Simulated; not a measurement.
Relaxation path of hydrogen peroxide (intended: SMILES OO) (every atom displaced at random, sigma 0.10 A). Calculation: PBE/def2-TZVP, restricted as run.

SMILES: OO
```xyz
4

O     -0.6368     0.0422     0.1478
O      0.6854    -0.0903    -0.1928
H     -1.3938     0.0213    -0.3354
H      1.3452     0.0268     0.3804
```
Charge 0, spin multiplicity 1.

Energy above the end point at the optimiser's evaluations (trial steps that it rejected included):

```
evaluation | kcal/mol
        1 | ############################## 46.11
        2 | ########## 14.80
        3 | ##### 8.25
        4 | # 1.94
        5 | # 0.97
        6 | # 0.87
        7 |  0.62
        8 |  0.62
        9 |  0.15
       10 |  0.00
       11 |  0.00
       12 |  0.00
```

Distances along the way (Å):

```csv
evaluation,O2–H4,O1–O2,O1–H3
1,0.88,1.37,0.90
3,0.99,1.65,0.99
5,0.98,1.48,0.98
7,0.98,1.48,0.98
9,0.97,1.48,0.97
12,0.98,1.47,0.98
```

Outcome: the intended bonds are there; minimum (C2).
